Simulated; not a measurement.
Molecular dynamics of C5H10O

Input file:

```yaml
crystal:
  periodic: [false, false, false]
  atoms:
    - { symbol: C, position_ang: [1.127533, -1.035063, 1.50886] }
    - { symbol: C, position_ang: [1.009655, -1.062097, -0.010808] }
    - { symbol: C, position_ang: [0.411593, -0.117797, -0.792333] }
    - { symbol: O, position_ang: [0.324111, -0.213301, -2.209141] }
    - { symbol: C, position_ang: [-0.276281, 1.17542, -0.30821] }
    - { symbol: C, position_ang: [-1.823194, 1.01429, -0.174281] }
    - { symbol: H, position_ang: [0.721927, -0.098242, 1.932355] }
    - { symbol: H, position_ang: [0.576009, -1.882028, 1.970228] }
    - { symbol: H, position_ang: [2.186914, -1.126571, 1.828714] }
    - { symbol: H, position_ang: [1.452323, -1.943909, -0.509569] }
    - { symbol: H, position_ang: [0.790076, -1.12171, -2.394529] }
    - { symbol: H, position_ang: [-0.057011, 1.98262, -1.038925] }
    - { symbol: H, position_ang: [0.152471, 1.479365, 0.66729] }
    - { symbol: H, position_ang: [-2.266448, 0.722939, -1.144676] }
    - { symbol: H, position_ang: [-2.070663, 0.235495, 0.570861] }
    - { symbol: H, position_ang: [-2.281815, 1.96809, 0.148464] }
basis:
  gaussian: { orbitals: STO-3G }
hamiltonian:
  xc: pbe
md:
  timestep: 2.0
  n_steps: 40
  ensemble: nve
  temperature: 500.0
  initial_velocities: maxwell_boltzmann
  seed: 500864
scf:
  lower_state_search: "off"
```

Launched with:

```bash
$ dft run input.yaml --threads 1 --pin off --max-ram 2048MiB --backend cpu --events-out ev --progress --plain --runs-dir out
```

It starts from a relaxed structure.

Output, in part (step lines, the closing report, with atoms numbered from 0):

```
md step     0: t =     0.00 fs  T =   500.0 K  F+E_penalty+E_count = -7292.66910582 eV  E_kin = 0.904820 eV  conserved = -7291.76428583 eV  (15 SCF iters)
md step     1: t =     2.00 fs  T =   327.3 K  F+E_penalty+E_count = -7292.18862714 eV  E_kin = 0.592291 eV  conserved = -7291.59633617 eV  (19 SCF iters)
md step     2: t =     4.00 fs  T =   304.3 K  F+E_penalty+E_count = -7292.28496969 eV  E_kin = 0.550690 eV  conserved = -7291.73427979 eV  (19 SCF iters)
md step     3: t =     6.00 fs  T =   161.2 K  F+E_penalty+E_count = -7291.92736832 eV  E_kin = 0.291651 eV  conserved = -7291.63571760 eV  (20 SCF iters)
md step     4: t =     8.00 fs  T =   228.4 K  F+E_penalty+E_count = -7292.08490456 eV  E_kin = 0.413383 eV  conserved = -7291.67152121 eV  (20 SCF iters)
md step     5: t =    10.00 fs  T =   314.1 K  F+E_penalty+E_count = -7292.29834964 eV  E_kin = 0.568355 eV  conserved = -7291.72999477 eV  (18 SCF iters)
md step     6: t =    12.00 fs  T =   261.5 K  F+E_penalty+E_count = -7292.11035240 eV  E_kin = 0.473167 eV  conserved = -7291.63718566 eV  (19 SCF iters)
md step     7: t =    14.00 fs  T =   308.0 K  F+E_penalty+E_count = -7292.27035341 eV  E_kin = 0.557284 eV  conserved = -7291.71306972 eV  (20 SCF iters)
md step     8: t =    16.00 fs  T =   199.4 K  F+E_penalty+E_count = -7291.98598258 eV  E_kin = 0.360763 eV  conserved = -7291.62521917 eV  (20 SCF iters)
md step     9: t =    18.00 fs  T =   314.8 K  F+E_penalty+E_count = -7292.27146499 eV  E_kin = 0.569671 eV  conserved = -7291.70179401 eV  (20 SCF iters)
md step    10: t =    20.00 fs  T =   284.2 K  F+E_penalty+E_count = -7292.18613137 eV  E_kin = 0.514390 eV  conserved = -7291.67174155 eV  (20 SCF iters)
md step    11: t =    22.00 fs  T =   259.1 K  F+E_penalty+E_count = -7292.15546679 eV  E_kin = 0.468806 eV  conserved = -7291.68666031 eV  (19 SCF iters)
md step    12: t =    24.00 fs  T =   252.8 K  F+E_penalty+E_count = -7292.14452052 eV  E_kin = 0.457561 eV  conserved = -7291.68695992 eV  (19 SCF iters)
md step    13: t =    26.00 fs  T =   204.6 K  F+E_penalty+E_count = -7292.01203483 eV  E_kin = 0.370331 eV  conserved = -7291.64170417 eV  (19 SCF iters)
md step    14: t =    28.00 fs  T =   328.5 K  F+E_penalty+E_count = -7292.31425972 eV  E_kin = 0.594496 eV  conserved = -7291.71976323 eV  (19 SCF iters)
md step    15: t =    30.00 fs  T =   300.0 K  F+E_penalty+E_count = -7292.19012562 eV  E_kin = 0.542907 eV  conserved = -7291.64721843 eV  (19 SCF iters)
md step    16: t =    32.00 fs  T =   307.8 K  F+E_penalty+E_count = -7292.25846828 eV  E_kin = 0.557048 eV  conserved = -7291.70142040 eV  (19 SCF iters)
md step    17: t =    34.00 fs  T =   230.5 K  F+E_penalty+E_count = -7292.08543332 eV  E_kin = 0.417158 eV  conserved = -7291.66827582 eV  (20 SCF iters)
md step    18: t =    36.00 fs  T =   194.1 K  F+E_penalty+E_count = -7292.00513903 eV  E_kin = 0.351233 eV  conserved = -7291.65390568 eV  (20 SCF iters)
md step    19: t =    38.00 fs  T =   256.6 K  F+E_penalty+E_count = -7292.16894604 eV  E_kin = 0.464287 eV  conserved = -7291.70465854 eV  (20 SCF iters)
md step    20: t =    40.00 fs  T =   253.6 K  F+E_penalty+E_count = -7292.10835852 eV  E_kin = 0.458848 eV  conserved = -7291.64951089 eV  (19 SCF iters)
md step    21: t =    42.00 fs  T =   336.5 K  F+E_penalty+E_count = -7292.31574218 eV  E_kin = 0.609024 eV  conserved = -7291.70671857 eV  (19 SCF iters)
md step    22: t =    44.00 fs  T =   291.7 K  F+E_penalty+E_count = -7292.19570106 eV  E_kin = 0.527935 eV  conserved = -7291.66776596 eV  (19 SCF iters)
md step    23: t =    46.00 fs  T =   264.3 K  F+E_penalty+E_count = -7292.15114690 eV  E_kin = 0.478237 eV  conserved = -7291.67290951 eV  (19 SCF iters)
md step    24: t =    48.00 fs  T =   253.8 K  F+E_penalty+E_count = -7292.14457595 eV  E_kin = 0.459366 eV  conserved = -7291.68521013 eV  (20 SCF iters)
md step    25: t =    50.00 fs  T =   201.1 K  F+E_penalty+E_count = -7292.02003891 eV  E_kin = 0.363869 eV  conserved = -7291.65616948 eV  (20 SCF iters)
md step    26: t =    52.00 fs  T =   242.0 K  F+E_penalty+E_count = -7292.13851050 eV  E_kin = 0.437941 eV  conserved = -7291.70056900 eV  (20 SCF iters)
md step    27: t =    54.00 fs  T =   227.5 K  F+E_penalty+E_count = -7292.07675804 eV  E_kin = 0.411774 eV  conserved = -7291.66498427 eV  (19 SCF iters)
md step    28: t =    56.00 fs  T =   259.6 K  F+E_penalty+E_count = -7292.14992874 eV  E_kin = 0.469759 eV  conserved = -7291.68016984 eV  (19 SCF iters)
md step    29: t =    58.00 fs  T =   301.5 K  F+E_penalty+E_count = -7292.23767632 eV  E_kin = 0.545682 eV  conserved = -7291.69199417 eV  (19 SCF iters)
md step    30: t =    60.00 fs  T =   299.6 K  F+E_penalty+E_count = -7292.19460324 eV  E_kin = 0.542237 eV  conserved = -7291.65236588 eV  (19 SCF iters)
md step    31: t =    62.00 fs  T =   334.7 K  F+E_penalty+E_count = -7292.31267110 eV  E_kin = 0.605597 eV  conserved = -7291.70707390 eV  (19 SCF iters)
md step    32: t =    64.00 fs  T =   245.4 K  F+E_penalty+E_count = -7292.10179105 eV  E_kin = 0.444024 eV  conserved = -7291.65776666 eV  (20 SCF iters)
md step    33: t =    66.00 fs  T =   225.1 K  F+E_penalty+E_count = -7292.08001261 eV  E_kin = 0.407291 eV  conserved = -7291.67272206 eV  (20 SCF iters)
md step    34: t =    68.00 fs  T =   217.9 K  F+E_penalty+E_count = -7292.09218725 eV  E_kin = 0.394373 eV  conserved = -7291.69781449 eV  (19 SCF iters)
md step    35: t =    70.00 fs  T =   216.8 K  F+E_penalty+E_count = -7292.03593419 eV  E_kin = 0.392406 eV  conserved = -7291.64352826 eV  (20 SCF iters)
md step    36: t =    72.00 fs  T =   297.4 K  F+E_penalty+E_count = -7292.24476240 eV  E_kin = 0.538270 eV  conserved = -7291.70649219 eV  (19 SCF iters)
md step    37: t =    74.00 fs  T =   225.5 K  F+E_penalty+E_count = -7292.05579753 eV  E_kin = 0.408055 eV  conserved = -7291.64774223 eV  (18 SCF iters)
md step    38: t =    76.00 fs  T =   260.7 K  F+E_penalty+E_count = -7292.15472954 eV  E_kin = 0.471761 eV  conserved = -7291.68296807 eV  (19 SCF iters)
md step    39: t =    78.00 fs  T =   224.7 K  F+E_penalty+E_count = -7292.07867637 eV  E_kin = 0.406633 eV  conserved = -7291.67204312 eV  (18 SCF iters)
md step    40: t =    80.00 fs  T =   230.1 K  F+E_penalty+E_count = -7292.10122393 eV  E_kin = 0.416475 eV  conserved = -7291.68474922 eV  (19 SCF iters)
Total energy: -7292.10125199 eV, -267.9797782468 hartree
Atom 0 at     0.823436    -0.971995     1.516678 Å, force     0.571804     1.145583    -2.636522 eV/Å
Atom 1 at     0.968366    -1.004644    -0.050604 Å, force     0.215084    -2.690174     1.344460 eV/Å
Atom 2 at     0.419281    -0.148818    -0.919210 Å, force    -1.006497     0.809407    -0.072748 eV/Å
Atom 3 at     0.515725    -0.207736    -2.326562 Å, force     0.628479    -0.482926    -0.226475 eV/Å
Atom 4 at    -0.329044     1.106315    -0.480303 Å, force     1.781950     0.920346     1.775846 eV/Å
Atom 5 at    -1.675784     0.971385     0.239150 Å, force     0.431504    -1.564348     0.303199 eV/Å
Atom 6 at     0.095763    -0.205735     1.789020 Å, force    -0.243676     0.157932     0.386368 eV/Å
Atom 7 at     0.566384    -1.926541     1.950581 Å, force    -0.264171    -0.977544     0.282193 eV/Å
Atom 8 at     1.807946    -0.655703     1.850308 Å, force     0.691860     0.115212     0.958016 eV/Å
Atom 9 at     1.445561    -1.937900    -0.461216 Å, force    -0.029774     0.688876     0.306754 eV/Å
Atom 10 at     1.215468    -0.977392    -2.419230 Å, force    -0.326746     0.078173    -0.340376 eV/Å
Atom 11 at    -0.447437     1.730992    -1.329662 Å, force    -0.337025     1.118172    -1.866806 eV/Å
Atom 12 at     0.445017     1.663596     0.161733 Å, force    -1.282670    -0.425839    -0.350938 eV/Å
Atom 13 at    -2.371641     0.311309    -0.270572 Å, force    -0.426255    -0.283561    -0.808791 eV/Å
Atom 14 at    -1.533663     0.498481     1.200563 Å, force     0.183617    -0.366226     0.979945 eV/Å
Atom 15 at    -2.164800     1.894840     0.439545 Å, force    -0.587482     1.756919    -0.034125 eV/Å
Dipole moment:     0.092468    -0.080472     0.026857 e Å
```

All steps were run. The conserved energy wandered by up to 10.5 meV per atom (net 5.0 meV per atom), which is poor conservation. Over the second half the temperature averaged 0.52 of the 500 K drawn at the start: a run that starts near a minimum puts about half its kinetic energy into the potential. A step of 2 fs is long for free X–H stretches (periods near 10 fs) and can bias their spread and the temperature. A run of 0.08 ps of so small a system gives no equilibrium averages. Limits of this set-up: minimal basis.

The same pairs are bonded in the first frame and the last. Pairs count as bonded within 1.25 times the sum of covalent radii (0.12 Å more for H–H).

Last frame:

```xyz
16
Properties=species:S:1:pos:R:3
C 0.823 -0.972 1.517
C 0.968 -1.005 -0.051
C 0.419 -0.149 -0.919
O 0.516 -0.208 -2.327
C -0.329 1.106 -0.480
C -1.676 0.971 0.239
H 0.096 -0.206 1.789
H 0.566 -1.927 1.951
H 1.808 -0.656 1.850
H 1.446 -1.938 -0.461
H 1.216 -0.977 -2.419
H -0.447 1.731 -1.330
H 0.445 1.664 0.162
H -2.372 0.311 -0.271
H -1.534 0.498 1.201
H -2.165 1.895 0.440
```

Time of the run: 100 s on 1 thread of Arm Neoverse V1, with other jobs on the host, peak memory 0.062 GiB.
